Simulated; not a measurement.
Input file:

```yaml
crystal:
  periodic: [false, false, false]
  atoms:
    - {symbol: Si, position_ang: [0.000000, 0.000000, 0.000000]}
    - {symbol: N, position_ang: [0.000000, 0.000000, 1.563809]}
basis:
  gaussian: {orbitals: cc-pVTZ}
total_charge: 1
correlation: {method: fic_mrcisd_q, electrons: outside_noble_gas, active_space: {window: {electrons: 8, orbitals: 8}, shells: [{species: "N", l: s, shell: 2}, {species: "N", l: p, shell: 2}, {species: Si, l: s, shell: 3}, {species: Si, l: p, shell: 3}]}}
```

```sh
$ dft run in.yaml --threads 1 --pin off --events-out ev --progress --plain --max-ram 2393MiB
```

Log:

```
749 factors; integrals over basis functions are off by at most 1.8e-7 eV
mean field evaluation 1: about -9310.4955 eV, gradient 8.3e1 eV
mean field evaluation 2: about -9310.5053 eV, gradient 8.3e1 eV
mean field evaluation 4: about -9328.2276 eV, gradient 1.5e1 eV
mean field evaluation 8: about -9329.7963 eV, gradient 8.3e-1 eV
mean field evaluation 16: about -9329.9084 eV, gradient 1.6e0 eV
mean field evaluation 32: about -9310.4955 eV, gradient 8.3e1 eV
mean field evaluation 64: about -9329.7988 eV, gradient 8.0e-5 eV
mean field evaluation 96: about -9329.8020 eV, gradient 3.9e-2 eV
mean field evaluation 128: about -9329.7984 eV, gradient 1.4e-1 eV
mean field -9330.61576737 eV, -342.8938049324 hartree, gradient 1.4e-6 eV, S^2 0.000000; 9 other end points of the search recorded, 0 dependent functions left out; unrestricted orbitals would lower it
reference -9330.61576737 eV, -342.8938049324 hartree; 10, 10 occupied and 54, 54 virtual orbitals, 749 factors
state -9334.81396708 eV, -343.0480859260 hartree
contracted CI cycle   1: correlation 0.00000000 eV, 0.0000000000 hartree, residual 2.10e1 eV
contracted CI cycle   2: correlation -3.72099536 eV, -0.1367440572 hartree, residual 3.64e0 eV
contracted CI cycle   3: correlation -3.84110830 eV, -0.1411581264 hartree, residual 9.34e-1 eV
contracted CI cycle   4: correlation -3.84902701 eV, -0.1414491336 hartree, residual 3.15e-1 eV
contracted CI cycle   5: correlation -3.84989288 eV, -0.1414809539 hartree, residual 9.94e-2 eV
contracted CI cycle   6: correlation -3.84998132 eV, -0.1414842040 hartree, residual 2.78e-2 eV
contracted CI cycle   7: correlation -3.84998815 eV, -0.1414844549 hartree, residual 6.86e-3 eV
contracted CI cycle   8: correlation -3.84998858 eV, -0.1414844709 hartree, residual 1.84e-3 eV
contracted CI cycle   9: correlation -3.84998861 eV, -0.1414844719 hartree, residual 5.13e-4 eV
state -9334.81396708 eV, -343.0480859260 hartree; corrected -9338.85978100 eV, -343.1967668452 hartree
Total energy: -9338.85978100 eV, -343.1967668452 hartree
Checks for a lower state left out: starts, orbital_swaps
```

Natural occupations: 1.9823 1.8958 1.8958 1.7532 0.2516 0.1026 0.1026 0.0161.

Ran on 1 thread of Arm Neoverse V1, shared host: 6.5 s wall, 0.25 GiB peak host memory.
